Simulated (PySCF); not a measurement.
## Relativistic terms along the 2-electron series

Hartree-Fock calculated with PySCF 2.14 for the closed shells 1s1/2, each ion in its own even-tempered s, p basis with a Gaussian nucleus. DC is four-component Dirac-Coulomb; Gaunt and Breit enter at first order (for levels, after relaxing the spinors in their mean field); X2C-1e keeps the bare 1/r₁₂; QED is absent.

| ion | E(DC) (hartree) | DC − non-relativistic (hartree) | X2C-1e − DC (hartree) | Gaunt (hartree) | Breit (hartree) |
| --- | --- | --- | --- | --- | --- |
| He | -2.862 | -0.0001333 | 3.188e-05 | 6.378e-05 | 6.378e-05 |
| Si¹²⁺ | -187.841 | -0.4812 | 0.01701 | 0.03422 | 0.03422 |
| Mn²³⁺ | -614.575 | -5.096 | 0.09971 | 0.2022 | 0.2022 |
| Kr³⁴⁺ | -1296.157 | -22.57 | 0.3026 | 0.6177 | 0.6177 |
| Cd⁴⁶⁺ | -2347.897 | -73.85 | 0.7338 | 1.499 | 1.499 |
| Pr⁵⁷⁺ | -3619.232 | -175.2 | 1.408 | 2.855 | 2.855 |
| Yb⁶⁸⁺ | -5219.619 | -363.6 | 2.469 | 4.912 | 4.912 |
| Tl⁷⁹⁺ | -7199.935 | -690.1 | 4.103 | 7.895 | 7.895 |
| Bk⁹⁵⁺ | -10927.177 | -1580 | 8.232 | 14.54 | 14.54 |
| Hs¹⁰⁶⁺ | -14268.362 | -2674 | 13.33 | 21.42 | 21.42 |

Q: With what power of Z does each term grow between Z = 14 and Z = 108?

A: DC − non-relativistic: 4.22; X2C-1e − DC: 3.26; Gaunt: 3.15; Breit: 3.15. One-electron relativistic terms scale as Z⁴α² at low Z and faster as Zα grows; two-electron ones (picture change, Gaunt, Breit) as Z³α².

Cost: 10 timed runs behind this took 22 to 77 s of wall time each (median 43 s), on one thread of various Arm Neoverse and Intel Xeon processors. The hosts were shared with other jobs.
